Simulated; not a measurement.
A calculation on Si (Cmcm, No. 63, 12 atoms in the cell; start mp-1095269; another form than the element's usual one) returned equilibrium volume per atom 22.00 Å³/atom, cohesive energy 4.47 eV/atom.

Problem. Which level of theory produced these numbers?
A. PBE
B. PBEsol
C. r²SCAN+rVV10
D. PBE-D3(BJ)

Solution. A, PBE

The others give: PBE-D3(BJ) 21.44 Å³/atom, 4.75 eV/atom; PBEsol 21.56 Å³/atom, 4.85 eV/atom; r²SCAN+rVV10 21.58 Å³/atom, 4.70 eV/atom.

Unless a cell is named, each level is at its own relaxed cell (PBE 22.00, PBE-D3(BJ) 21.44, PBEsol 21.56, r²SCAN+rVV10 21.58 Å³/atom).

Caveats: the relaxation could not lower the start's symmetry, so the cell can be a saddle point above a distorted one (PBE-D3(BJ), PBEsol, r²SCAN+rVV10, PBE). The program's density-functional and Hartree–Fock values are scalar-relativistic unless marked +SOC, with PAW data made under PBE.

A start named mp-… is a Materials Project structure, which need not be a measured phase.
